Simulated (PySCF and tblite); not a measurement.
The numbers below are computed, except where a source is named.
Stationary points of C4H7NO at GFN2-xTB, in Å:

Structure A

```
 1 C     2.374    0.310    0.469
 2 C     1.522   -0.279   -0.349
 3 C     0.138    0.237   -0.603
 4 O    -0.114    1.105   -1.410
 5 N    -0.803   -0.380    0.150
 6 C    -2.204   -0.044    0.074
 7 H     2.103    1.193    1.025
 8 H     3.377   -0.058    0.614
 9 H     1.797   -1.155   -0.921
10 H    -0.520   -1.082    0.815
11 H    -2.567    0.333    1.033
12 H    -2.796   -0.914   -0.217
13 H    -2.308    0.734   -0.681
```

Structure B

```
 1 C     2.582    0.415    0.028
 2 C     1.468   -0.290    0.155
 3 C     0.141    0.334   -0.083
 4 O    -0.007    1.498   -0.400
 5 N    -0.903   -0.517    0.087
 6 C    -2.272   -0.108   -0.095
 7 H     2.526    1.454   -0.251
 8 H     3.560   -0.006    0.192
 9 H     1.482   -1.335    0.433
10 H    -0.732   -1.474    0.351
11 H    -2.842   -0.233    0.828
12 H    -2.748   -0.685   -0.891
13 H    -2.259    0.946   -0.372
```

Structure C

```
 1 C     2.178    0.033    0.615
 2 C     1.571   -0.116   -0.551
 3 C     0.126    0.133   -0.808
 4 O    -0.272    0.569   -1.871
 5 N    -0.701   -0.163    0.223
 6 C    -2.128    0.025    0.149
 7 H     1.655    0.332    1.510
 8 H     3.240   -0.114    0.721
 9 H     2.133   -0.358   -1.442
10 H    -0.320   -0.559    1.065
11 H    -2.467    0.729    0.912
12 H    -2.652   -0.924    0.279
13 H    -2.351    0.428   -0.838
```

Level: PBE0/pcSseg-1 + D3(BJ) on GFN2-xTB stationary points, with GFN2-xTB thermal terms.

**Question.** Which structure is a saddle point, and along which motion?

**Answer.** A: one imaginary mode (93i cm⁻¹ at GFN2-xTB, mostly on C1, H7, H9), along the rotation about the C2–C3 bond (torsion C1–C2–C3–O4 from 0° to 146°, rising).

**Question.** Give their symmetry and energies above the lowest.

**Answer.** A C1, 5.2 kcal/mol; B Cs, 0.0 kcal/mol; C C1, 2.0 kcal/mol.

Timing: the run behind this (13 atoms in its input) needed 28 s of wall time on one thread of AMD EPYC 9R45, with a peak memory of 0.67 GiB. The host was shared with other jobs, which can slow a run.
